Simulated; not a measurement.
fcc Cu, treated with PBE (plane waves, PAW).

A relaxed, unreconstructed slab of the (310) face has 20 atoms, two equal faces of 20.823 Å² each and an energy of -132499.3129 eV. A bulk cell of 10 atoms with the same orientation and in-plane k mesh has -66251.7690 eV. Energies are extrapolated to zero smearing.

Numerical settings: plane-wave cutoff 500 eV, 16×10×1 k mesh (along the axes of the cell as run), Fermi–Dirac smearing 0.1 eV, scalar-relativistic PAW data made under PBE.

Worked out: γ = (E_slab − N E_bulk per atom)/2A = [-132499.3129 − 20 × (-66251.7690/10)]/(2 × 20.823) = 0.1015 eV/Å². With 16.022 J/m² per eV/Å² this is 1.63 J/m², or 2.11 eV per surface cell and face.
